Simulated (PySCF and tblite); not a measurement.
Results of a calculation; reference values are marked as such.
C4H6O, numbered as in [CH2:1]=[CH:2][C:3]([CH3:4])=[O:5].

The ensemble was built from 60 distance-geometry starts (ETKDG and KDG, MMFF94s, GFN2-xTB) and rests on PBE0-D3(BJ)/def2-SVP geometries. Energies: CAM-B3LYP-D3(BJ)/def2-TZVP (IEF-PCM, chloroform), with GFN2-xTB thermal terms (modes under about 100 cm⁻¹ blended into free rotors). Symmetry numbers and mirror images are counted. Conformers within 3 kcal/mol (GFN2-xTB free energy) were kept, 4 at most. Programs: PySCF with density fitting and tblite.

Torsions listed: C1–C2–C3–O5.

| conformer | shape | symmetry | E(GFN2, own minimum) kcal/mol |
| --- | --- | --- | --- |
| 1 | 180° | Cs | 0.67 |
| 2 | 0° | Cs | 0.00 |

Q: Which of these conformers is the most populated at 298.15 K, and with what share?

A: Conformer 1, about 60 %. The lead over the next is within the error of the method.

Q: Give the DFT energies and free energies relative to the lowest, and all weights.

A: 
```
conformer  shape  E(DFT) kcal/mol  G(298.15 K) kcal/mol  weight %
        1   180°             0.00                  0.00      59.5
        2     0°             0.46                  0.23      40.5
```

Q: How does its share change from 200 K to 400 K?

A: From 66 % to 56 %; the mixing entropy goes from 1.27 to 1.36 cal/(mol K).

The run behind this (11 atoms in its input) took 1.8 min (wall time) on one thread of Arm Neoverse N1. The host was shared with other jobs, which can slow a run.
